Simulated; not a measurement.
Reaction (substitution at a C–O bond): `C#CCOC=O` + `OCF` → `C#CCOCF` + `O=CO`

Gas-phase electronic energies from the program, PBE0-D4/def2-TZVP geometries. CCSD(T)/CBS is the MP2 limit (def2-TZVPP, def2-QZVPP) plus CCSD(T) − MP2 in def2-TZVPP, frozen cores. This one scheme is used for every species. DFT in def2-TZVPP. B3LYP here is the variant with VWN-RPA as its local correlation; programs differ in this. Each species was taken in one conformer, which may not be the lowest.

`C#CCOC=O`:

Cartesian coordinates in Å:
```
C -1.181 0.358 2.011
C -0.278 0.160 1.248
C 0.827 -0.082 0.339
O 0.439 -0.901 -0.773
C -0.083 -0.251 -1.817
O -0.233 0.930 -1.907
H -1.988 0.539 2.681
H 1.226 0.866 -0.029
H 1.619 -0.638 0.841
H -0.348 -0.983 -2.593
```

`OCF`:

```xyz
6

O     0.541   -0.753    0.558
C     0.002    0.166   -0.303
F    -0.144    1.395    0.309
H    -0.110   -0.978    1.229
H    -0.993   -0.118   -0.663
H     0.704    0.287   -1.130
```

`C#CCOCF`:

```xyz
11

C    -0.911   -2.095    0.628
C    -0.791   -1.109   -0.045
C    -0.643    0.094   -0.855
O     0.687    0.587   -0.889
C     1.163    1.023    0.320
F     0.523    2.185    0.708
H    -1.020   -2.973    1.220
H    -0.901   -0.124   -1.893
H    -1.327    0.869   -0.495
H     2.221    1.251    0.183
H     0.999    0.291    1.118
```

`O=CO`:

Z-matrix (Å, degrees):
```
C
O 1 1.194
O 1 1.335 2 125.1
H 1 1.099 2 125.1 3 -180.0
H 3 0.969 1 107.3 2 0.0
```

```csv
level,ΔE (kcal/mol),difference from CCSD(T)/CBS
PBE-D4,-1.8,-0.3
r2SCAN-D4,-1.8,-0.3
PBE0-D4,-1.9,-0.4
B3LYP-D4,-1.6,-0.1
ωB97X-V,-2.0,-0.5
ωB97M-V,-2.1,-0.6
B2PLYP,-1.6,-0.1
PBE,-1.8,-0.3
r2SCAN,-1.8,-0.3
PBE0,-1.9,-0.4
B3LYP,-1.6,-0.1
HF/def2-TZVPP,-1.8,-0.3
MP2/def2-TZVPP,-1.7,-0.2
SCS-MP2/def2-TZVPP,-1.6,-0.1
CCSD/def2-TZVPP,-1.8,-0.3
CCSD(T)/def2-TZVPP,-1.7,-0.2
HF/def2-QZVPP,-1.7,-0.2
MP2/def2-QZVPP,-1.5,0.0
SCS-MP2/def2-QZVPP,-1.5,0.0
HF/CBS(def2),-1.7,-0.2
MP2/CBS(def2),-1.5,0.0
CCSD/CBS(def2),-1.6,-0.1
CCSD(T)/CBS,-1.5,0
```

Largest T1 diagnostic among the species: 0.016.

CCSD(T)/CBS has its own doubt, a few kJ/mol and more with outer-core shells, so smaller differences from it don't rank the levels.

Wall times of runs on species here (5 to 11 atoms): PBE-D4/def2-TZVPP single point (4 runs), 0.85 to 2.9 s each on 2 to 4 threads; B97M-V/def2-TZVPP single point (2 runs), 2.7 to 3.7 s each on 2 threads; r2SCAN-D4/def2-TZVPP single point (4 runs), 1.6 to 5.5 s each on 2 to 4 threads; wB97M-V/def2-TZVPP single point (4 runs), 3.1 to 12 s each on 2 to 4 threads; PBE0-D4/def2-TZVP relaxation (4 runs), 6.5 to 40 s each on 2 to 4 threads, plus one NVIDIA H100 GPU for one of the runs; CCSD(T)/def2-QZVPP single point, 8 min on 2 threads. They ran on various AMD EPYC and Arm Neoverse processors (where recorded). Some hosts and some GPUs were shared, so the times are rough. The program was a development build.
